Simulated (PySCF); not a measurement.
Level of theory: delta-SCF UKS SCAN, pcX-2 on the ionised atom, pcseg-1 elsewhere, spin-free X2C (PySCF). Geometries: GFN2-xTB; isolated species, one conformer each. Values against the vacuum level.

**Question.** Order these sites by rising C 1s binding energy.
A. C5 in `[CH3:1][C@@H:2]1[CH2:3][CH2:4][C:5]1=[S:6]`
B. C1 in `[CH:1]#[C:2][CH2:3][S:4][CH2:5][CH3:6]`
C. C2 in `[CH2:1]=[C:2]1[CH2:3][CH:4]([SH:5])[CH2:6]1`
D. C3 in `[CH3:1][CH2:2][CH2:3][CH:4]=[C:5]=[S:6]`
E. C4 in `[CH:1]1=[CH:2][S:3][CH2:4][CH2:5][CH2:6]1`

**Answer.** B (290.17 eV), C (290.50 eV), D (290.89 eV), E (291.18 eV), A (291.62 eV).

From the lowest up, the atoms are bonded to: C (triple bond) and H (290.17); C (double bond) and 2 C (290.50); 2 C and 2 H (290.89); S, C and 2 H (291.18); S (double bond) and 2 C (291.62).

**Question.** Order these sites by rising S 1s binding energy.
A. Sulfur in `C[C@@H]1CCC1=S`
B. Sulfur in `CCC(C)=C=S`
C. Sulfur in `C#CCSCC`

**Answer.** A (2476.13 eV), C (2476.67 eV), B (2476.99 eV).

From the lowest up, the atoms are bonded to: C (double bond) (2476.13); 2 C (2476.67); C (double bond) (2476.99).

1 of these hole states is spin-contaminated (⟨S²⟩ 0.98, against 0.75; counted from 0.85) and less certain.

Run times: 6 timed runs behind this (inputs of 14 atoms) needed 73 s to 2.4 min of wall time each (median 89 s), on one thread of various Arm Neoverse and Intel Xeon processors (where recorded). Some hosts were shared with other jobs.
